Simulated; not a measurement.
A nudged elastic band was laid between two geometries of CH₃NS₂ (7 atoms, charge 0, multiplicity 1).

These are results of RKS B3LYP-D4/6-31G*, not measurements.

```json
{
  "movable images": "5",
  "climbing image": "yes",
  "spring": "5.0 eV/Å²",
  "optimiser": "quadratic models (default)",
  "start path": "through a guess of the saddle point",
  "force threshold": "0.05 eV/Å",
  "iteration limit": "60",
  "end points": "relaxed"
}
```

Image 0:

```xyz
7
Properties=species:S:1:pos:R:3
N -0.828 0.552 0.573
C 0.198 -0.203 0.130
S 1.075 -1.226 1.094
S 0.487 0.046 -1.625
H -1.083 0.488 1.548
H -1.362 1.164 -0.029
H 1.513 -0.820 -1.690
```

Image 6:

```xyz
7
Properties=species:S:1:pos:R:3
N -1.096 0.858 0.278
C -0.121 0.114 -0.036
S 0.679 -0.915 1.191
S 0.580 -0.018 -1.693
H -0.126 -0.511 2.196
H -1.460 1.391 -0.516
H 1.545 -0.920 -1.421
```

(1) What changes between the two ends?

(2) Give the energies along the band, and the barrier.

(3) What is the geometry of the highest image?

(4) What are the harmonic wavenumbers there?

Answers

(1) Bonds broken: N1–H5. Bonds formed: S3–H5.

(2) The run converged. The highest image is number 3 of 0 to 6, 1.85 eV above the first end and 1.19 eV above the last; the last end lies 0.66 eV above the first. A vibrational analysis at the climbing image gives one clearly imaginary mode, 1742i cm⁻¹: a first-order saddle point. The orbitals stay closed-shell, which can raise the energy where a bond breaks towards radicals; this wasn't checked here.

| image | path coordinate (Å) | energy (eV) | N1–H5 (Å) | S3–H5 (Å) |
| --- | --- | --- | --- | --- |
| 0 | 0.00 | 0.00 | 1.01 | 2.79 |
| 1 | 0.34 | 0.20 | 1.02 | 2.42 |
| 2 | 0.67 | 1.07 | 1.12 | 2.01 |
| 3 | 1.01 | 1.85 | 1.41 | 1.66 |
| 4 | 1.37 | 1.29 | 1.79 | 1.41 |
| 5 | 1.72 | 0.80 | 2.18 | 1.35 |
| 6 | 2.08 | 0.66 | 2.55 | 1.35 |

(3) 
```xyz
7
Properties=species:S:1:pos:R:3
N -0.921 0.651 0.482
C 0.061 -0.046 -0.018
S 0.748 -0.996 1.268
S 0.560 0.003 -1.708
H -0.534 -0.014 1.666
H -1.478 1.288 -0.090
H 1.565 -0.886 -1.600
```

(4) 1742i, 216, 272, 463, 474, 595, 669, 869, 890, 981, 1275, 1543, 1724, 2718, 3461 cm⁻¹.

Time of the run: 2.2 min on 1 thread of Arm Neoverse V1, on a shared host, peak memory 0.14 GiB.
